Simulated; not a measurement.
Input: A basis named .json is the Basis Set Exchange file of that set.

Input:
```yaml
crystal:
  periodic: [false, false, false]
  atoms:
    - {symbol: O, position_ang: [0.32344914, 1.28933772, 0.33469062]}
    - {symbol: C, position_ang: [-0.06628347, 0.13205167, 0.02906921]}
    - {symbol: N, position_ang: [0.99352240, -0.76892505, -0.43544358]}
    - {symbol: C, position_ang: [-1.34549177, -0.39777089, 0.05614525]}
    - {symbol: H, position_ang: [0.80714627, -1.72470693, -0.15261941]}
    - {symbol: H, position_ang: [-1.55170757, -1.39883087, -0.30543238]}
    - {symbol: H, position_ang: [-2.18037315, 0.23739520, 0.32008866]}
    - {symbol: H, position_ang: [1.85333598, -0.45176843, -0.00274350]}
basis:
  gaussian:
    orbitals: def2-QZVPP.json
hamiltonian:
  xc: {name: PBE0}
total_charge: -1
```

**Question.** Which total energy does the run end on?

**Answer.** -208.46325 Eh (PBE0/def2-QZVPP). The basis has 348 functions.
